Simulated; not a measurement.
**fcc Ru (model structure)**

Method: rVV10 (plane waves, PAW).

Run with plane-wave cutoff 500 eV, 32×32×32 k mesh, Fermi–Dirac smearing 0.1 eV, no spin polarisation, scalar-relativistic PAW data made under PBE.

Cell (relaxed at this level):

```
CELL_PARAMETERS angstrom
      0.00000     1.92247     1.92247
      1.92247     0.00000     1.92247
      1.92247     1.92247     0.00000
ATOMIC_POSITIONS crystal
  Ru 0.00000 0.00000 0.00000
```

| Item | Result |
|---|---|
| band gap | none |

Note: the relaxation could raise the start's symmetry but not lower it, so the cell can be a saddle point.

Spin–orbit coupling is not included.

Computed values are for the static lattice.

The result took roughly 100 core-seconds.

A model structure was made by putting elements into a prototype or built by hand; it is no filed structure, need not be a known phase, and can be a saddle point held by its symmetry.

The program is a first-principles code.
